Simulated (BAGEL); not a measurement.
# C2H8N2 (1,2-dimethylhydrazine): HF/STO-3G (density fitting with cc-pvqz-jkfit)

Aim: the vertical singlet–triplet gap of C2H8N2 (1,2-dimethylhydrazine) at HF/STO-3G (density fitting with cc-pvqz-jkfit), from 2 runs. 

The calculation is run with BAGEL 1.2.2.

**1. The molecule**

The species is C2H8N2 (12 atoms), meant as a singlet with charge 0. As SMILES, `CNNC`. The coordinates come from a PBE0-D4/def2-TZVP relaxation. This is one conformer, not always the lowest.

Bond lengths: C1–N2 1.449 Å, N2–N3 1.406 Å, N3–C4 1.449 Å, C1–H5 1.100 Å, C1–H6 1.092 Å, C1–H7 1.094 Å, N2–H8 1.011 Å, N3–H9 1.011 Å, C4–H10 1.100 Å, C4–H11 1.094 Å, C4–H12 1.092 Å. Some angles: C1–N2–N3 117.1°, N2–N3–C4 117.1°, C1–N2–H8 111.1°, N3–N2–H8 107.8°, N2–C1–H5 115.4°, N2–C1–H6 108.1°, N2–C1–H7 109.5°, N2–N3–H9 107.8°, C4–N3–H9 111.1°, N3–C4–H10 115.4°.

**2. A single-point energy at HF/STO-3G (density fitting with cc-pvqz-jkfit)**

The input, hf.json:

```json
{ "bagel" : [

{
  "title" : "molecule",
  "basis" : "sto-3g",
  "df_basis" : "cc-pvqz-jkfit",
  "angstrom" : true,
  "geometry" : [
    { "atom" : "C", "xyz" : [      -1.080800,       0.964670,      -0.249390 ] },
    { "atom" : "N", "xyz" : [      -0.854860,      -0.036820,       0.772500 ] },
    { "atom" : "N", "xyz" : [       0.460130,      -0.508810,       0.926440 ] },
    { "atom" : "C", "xyz" : [       1.204520,      -0.793650,      -0.283120 ] },
    { "atom" : "H", "xyz" : [      -0.832040,       0.656880,      -1.275390 ] },
    { "atom" : "H", "xyz" : [      -2.137250,       1.240970,      -0.226540 ] },
    { "atom" : "H", "xyz" : [      -0.500310,       1.861790,      -0.015120 ] },
    { "atom" : "H", "xyz" : [      -1.456830,      -0.837870,       0.635930 ] },
    { "atom" : "H", "xyz" : [       0.957460,       0.147610,       1.513360 ] },
    { "atom" : "H", "xyz" : [       1.351280,       0.060870,      -0.959530 ] },
    { "atom" : "H", "xyz" : [       0.699840,      -1.586040,      -0.843560 ] },
    { "atom" : "H", "xyz" : [       2.188870,      -1.169600,       0.004410 ] }
  ]
},

{
  "title" : "hf"
},

{
  "title" : "print",
  "file" : "orbitals.molden",
  "orbitals" : true
}

]}
```

The run is started by

```bash
$ BAGEL_NUM_THREADS=1 BAGEL hf.json > hf.out
```

Output:

```text
* using 1 threads per process

  ===============================================================
  ===============================================================

  *** Geometry ***

  { "atom" : "C", "xyz" : [     -2.042416,      1.822962,     -0.471279 ] },
  { "atom" : "N", "xyz" : [     -1.615451,     -0.069580,      1.459813 ] },
  { "atom" : "N", "xyz" : [      0.869520,     -0.961512,      1.750718 ] },
  { "atom" : "C", "xyz" : [      2.276213,     -1.499781,     -0.535019 ] },
  { "atom" : "H", "xyz" : [     -1.572328,      1.241323,     -2.410138 ] },
  { "atom" : "H", "xyz" : [     -4.038817,      2.345093,     -0.428099 ] },
  { "atom" : "H", "xyz" : [     -0.945449,      3.518273,     -0.028573 ] },
  { "atom" : "H", "xyz" : [     -2.753010,     -1.583345,      1.201734 ] },
  { "atom" : "H", "xyz" : [      1.809337,      0.278942,      2.859836 ] },
  { "atom" : "H", "xyz" : [      2.553549,      0.115028,     -1.813249 ] },
  { "atom" : "H", "xyz" : [      1.322506,     -2.997181,     -1.594097 ] },
  { "atom" : "H", "xyz" : [      4.136365,     -2.210224,      0.008334 ] },

  Number of auxiliary basis functions:      832

  Since a DF basis is specified, we compute 2- and 3-index integrals:
    o Being stored without compression. Storage requirement is 0.005 GB

  Number of basis functions:       28
  Number of electrons      :       34

    * METHOD: MOLECULE                             0.58

  *** RHF ***

  === Nuclear Repulsion ===
   137.5895821142

      * DIIS with orbital gradients will be used.

  === RHF iteration (sto-3g) ===
      0       -186.87132823          0.00959550           0.03
      1       -186.89897361          0.00233824           0.03
      2       -186.90116921          0.00070198           0.03
      3       -186.90145068          0.00011481           0.03
      4       -186.90146252          0.00001611           0.03
      5       -186.90146274          0.00000247           0.03
      6       -186.90146274          0.00000069           0.03
      7       -186.90146275          0.00000014           0.03
      8       -186.90146275          0.00000002           0.03
      9       -186.90146275          0.00000000           0.03
    * SCF iteration converged.

    * Permanent dipole moment:
           (   -0.145712,    -0.201413,     0.627141) a.u.

    * METHOD: HF                                   0.39

    * METHOD: PRINT                                0.00

  ===============================================================
```

Wall time 1.1 s (1 thread of Arm Neoverse V2, shared host); peak memory 0.081 GiB.

**3. The triplet, same level**

The input, calc.json:

```json
{ "bagel": [

{
  "title": "molecule",
  "basis": "sto-3g",
  "df_basis": "cc-pvqz-jkfit",
  "angstrom": true,
  "geometry": [
    { "atom": "C", "xyz": [      -1.080800,       0.964670,      -0.249390 ] },
    { "atom": "N", "xyz": [      -0.854860,      -0.036820,       0.772500 ] },
    { "atom": "N", "xyz": [       0.460130,      -0.508810,       0.926440 ] },
    { "atom": "C", "xyz": [       1.204520,      -0.793650,      -0.283120 ] },
    { "atom": "H", "xyz": [      -0.832040,       0.656880,      -1.275390 ] },
    { "atom": "H", "xyz": [      -2.137250,       1.240970,      -0.226540 ] },
    { "atom": "H", "xyz": [      -0.500310,       1.861790,      -0.015120 ] },
    { "atom": "H", "xyz": [      -1.456830,      -0.837870,       0.635930 ] },
    { "atom": "H", "xyz": [       0.957460,       0.147610,       1.513360 ] },
    { "atom": "H", "xyz": [       1.351280,       0.060870,      -0.959530 ] },
    { "atom": "H", "xyz": [       0.699840,      -1.586040,      -0.843560 ] },
    { "atom": "H", "xyz": [       2.188870,      -1.169600,       0.004410 ] }
  ]
},

{
  "title": "uhf",
  "nopen": 2
},

{
  "title": "print",
  "file": "orbitals.molden",
  "orbitals": true
}

]}
```

The run is started by

```bash
$ BAGEL_NUM_THREADS=1 BAGEL calc.json > calc.out
```

Output:

```text
* using 1 threads per process

  ===============================================================
  ===============================================================

  *** Geometry ***

  { "atom" : "C", "xyz" : [     -2.042416,      1.822962,     -0.471279 ] },
  { "atom" : "N", "xyz" : [     -1.615451,     -0.069580,      1.459813 ] },
  { "atom" : "N", "xyz" : [      0.869520,     -0.961512,      1.750718 ] },
  { "atom" : "C", "xyz" : [      2.276213,     -1.499781,     -0.535019 ] },
  { "atom" : "H", "xyz" : [     -1.572328,      1.241323,     -2.410138 ] },
  { "atom" : "H", "xyz" : [     -4.038817,      2.345093,     -0.428099 ] },
  { "atom" : "H", "xyz" : [     -0.945449,      3.518273,     -0.028573 ] },
  { "atom" : "H", "xyz" : [     -2.753010,     -1.583345,      1.201734 ] },
  { "atom" : "H", "xyz" : [      1.809337,      0.278942,      2.859836 ] },
  { "atom" : "H", "xyz" : [      2.553549,      0.115028,     -1.813249 ] },
  { "atom" : "H", "xyz" : [      1.322506,     -2.997181,     -1.594097 ] },
  { "atom" : "H", "xyz" : [      4.136365,     -2.210224,      0.008334 ] },

  Number of auxiliary basis functions:      832

  Since a DF basis is specified, we compute 2- and 3-index integrals:
    o Being stored without compression. Storage requirement is 0.005 GB

  Number of basis functions:       28
  Number of electrons      :       34

    * METHOD: MOLECULE                             0.59

  *** Open-shell HF ***

  === Nuclear Repulsion ===
   137.5895821142

      * DIIS with orbital gradients will be used.

  === UHF iteration (sto-3g) ===
      0       -186.42000230          0.02286677           0.06
      1       -186.47248044          0.00576768           0.07
      2       -186.48171485          0.00299388           0.06
      3       -186.48358845          0.00124546           0.06
      4       -186.48461492          0.00033748           0.07
      5       -186.48474739          0.00013937           0.06
      6       -186.48477698          0.00006006           0.06
      7       -186.48478445          0.00003081           0.06
      8       -186.48478694          0.00001349           0.07
      9       -186.48478741          0.00000468           0.07
     10       -186.48478745          0.00000319           0.07
     11       -186.48478746          0.00000358           0.07
     12       -186.48478745          0.00000199           0.07
     13       -186.48478745          0.00000056           0.07
     14       -186.48478745          0.00000025           0.07
     15       -186.48478745          0.00000012           0.07
     16       -186.48478745          0.00000005           0.07
     17       -186.48478745          0.00000002           0.07
     18       -186.48478745          0.00000001           0.07
     19       -186.48478745          0.00000001           0.07
    * SCF iteration converged.

    * S^2 (UHF) is 2.0147

    * Permanent dipole moment:
           (   -0.075850,    -0.104822,     0.326407) a.u.

    * METHOD: UHF                                  1.41

    * METHOD: PRINT                                0.00

  ===============================================================
```

Wall time 2.2 s (1 thread of Arm Neoverse V2, shared host); peak memory 0.081 GiB.

**4. What came out**

At HF/STO-3G (density fitting with cc-pvqz-jkfit):

| quantity | value |
| --- | --- |
| singlet: total energy | -186.90146 Eh |
| singlet: dipole moment | 1.71 D |
| singlet: HOMO energy | -8.22 eV |
| singlet: LUMO energy | 15.91 eV |
| singlet: HOMO–LUMO gap | 24.13 eV |
| triplet: total energy | -186.48479 Eh |
| triplet: dipole moment | 0.89 D |
| triplet: ⟨S²⟩ | 2.015 |
| vertical energy of the triplet above the singlet | 11.338 eV |

In words: At this shape the triplet lies 11.34 eV (1094 kJ/mol) above the singlet. In a minimal basis such a difference can be off by several eV, whatever the method.
